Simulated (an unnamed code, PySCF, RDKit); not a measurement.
Pair of molecules: C2H2 (SMILES C#C) (first 4 atoms) with C2H2 (SMILES C#C); geometry from B3LYP-D3(BJ)/def2-TZVP, rigid monomers moved along the line of their centres of mass till H4···C6 is 4.83 Å.
(charge 0, multiplicity 1):
```xyz
8

C      0.027    -0.064    -1.162
C     -0.018     0.009     0.033
H      0.067    -0.128    -2.222
H     -0.056     0.071     1.096
C     -0.363     0.537     5.970
C      0.341    -0.428     5.885
H     -0.987     1.394     6.048
H      0.966    -1.285     5.810
```

Counterpoise-corrected where a basis set is named; no monomer relaxation. Rows marked so take none. RDKit's UFF carries no charges.

Correlated levels freeze the cores. CBS(a, b) extrapolates the correlation energy as X⁻³ and adds the Hartree–Fock energy of set b. Rows in 3-21G, 6-31G* carry no dispersion term and start afresh at each structure (6-31G* with six Cartesian d functions).

The values were computed with the unnamed code (Gaussian basis) for Hartree–Fock, density functionals and correlated methods; PySCF for 3-21G rows, 6-31G* rows, the dispersion terms; RDKit for the force fields. Each number belongs to the level named beside it.

```tsv
level	interaction energy (kcal/mol)
UFF	-0.08
HF/3-21G (no counterpoise)	-0.19
PBE-D3(BJ)/def2-TZVPPD	-0.26
B3LYP/6-31G*	___
B3LYP-D3(BJ)/def2-TZVPPD	-0.23
M06-2X/6-31G* (no counterpoise)	-0.20
SCS-MP2/aug-cc-pVDZ	-0.22
SCS-MP2/aug-cc-pVTZ	-0.22
MP2/CBS(aug-cc-pVDZ, aug-cc-pVTZ) + ΔCCSD(T)/aug-cc-pVDZ	-0.24
```

Question: Fill in the missing entries.

Answer: 
- B3LYP/6-31G*, interaction energy (kcal/mol): -0.15

The unnamed code is an electronic-structure program.
